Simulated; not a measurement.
Input (SVWN5/def2-TZVPD):

Input:
```yaml
crystal:
  periodic: [false, false, false]
  atoms:
    - {symbol: C, position_ang: [0.00598162, -0.74638564, -0.79142779]}
    - {symbol: S, position_ang: [-0.00405660, 0.00755066, 0.86715118]}
    - {symbol: C, position_ang: [0.00148343, 0.73249072, -0.80432606]}
    - {symbol: H, position_ang: [-0.90354333, -1.26373096, -1.06830194]}
    - {symbol: H, position_ang: [0.92121449, -1.25810671, -1.05981456]}
    - {symbol: H, position_ang: [0.91360094, 1.24501043, -1.08164591]}
    - {symbol: H, position_ang: [-0.91115687, 1.23938617, -1.09013329]}
basis:
  gaussian:
    orbitals: def2-TZVPD
hamiltonian:
  xc: {name: SVWN5}
magnetization: {spin_polarized: true, initial_magnetization: 2}
```

Output:

```
Functional definition: SVWN5
integrals: 0.06 GiB planned
845 factors; their error is unknown
mean field: 0.62 GiB planned
mean field evaluation 1: about -12898.0286 eV, gradient 5.8e1 eV
mean field evaluation 2: about -12818.4315 eV, gradient 1.2e2 eV
mean field evaluation 4: about -12912.8258 eV, gradient 1.0e1 eV
mean field evaluation 8: about -12913.4634 eV, gradient 1.1e-1 eV
mean field evaluation 16: about -12913.4361 eV, gradient 2.6e-4 eV
mean field evaluation 32: about -12910.1327 eV, gradient 5.9e-4 eV
mean field evaluation 64: about -12911.3277 eV, gradient 1.8e0 eV
mean field evaluation 96: about -12912.6602 eV, gradient 3.2e0 eV
mean field -12913.43606698 eV, -474.5600224202 hartree, gradient 1.3e-5 eV, S^2 2.001479; 10 other end points of the search recorded, 0 dependent functions left out
reference -12913.43611879 eV, -474.5600243240 hartree; 17, 15 occupied and 139, 141 virtual orbitals, 845 factors
Total energy: -12913.43611879 eV, -474.5600243240 hartree
```
